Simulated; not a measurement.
The input (input.yaml):

```yaml
crystal:
  periodic: [false, false, false]
  atoms:
    - { symbol: B, position_ang: [0.0, 0.0, 0.0] }
    - { symbol: "N", position_ang: [1.0346, 0.0, 1.4114] }
    - { symbol: H, position_ang: [0.1576, -0.2713, 1.9414] }
    - { symbol: H, position_ang: [1.9116, 0.2713, 1.9414] }
    - { symbol: H, position_ang: [1.3899, 0.0, -0.0116] }
    - { symbol: O, position_ang: [-1.2211, 0.0, -0.705] }
    - { symbol: H, position_ang: [-1.7308, -0.8467, -0.4965] }
basis:
  gaussian: { orbitals: def2-SVP }
hamiltonian:
  xc: b3lyp
  dispersion: d4
relax:
  f_tol: 0.15
  max_steps: 25
  restrain:
    - { distance: [1, 4], at: 1.06, k: 30.0 }
    - { distance: [0, 1], at: 2.75, k: 30.0 }
    - { distance: [0, 4], at: 2.39, k: 30.0 }
```

Command:

```bash
$ dft run input.yaml --threads 1 --pin off --max-ram 2048MiB --backend cpu --events-out ev --progress --plain --runs-dir out
```

Hardware: 1 thread of Arm Neoverse V2 (shared host).

Roughly how long does this run take, and how much memory?

26 s, with a peak of 0.13 GiB, for 19 ionic steps.
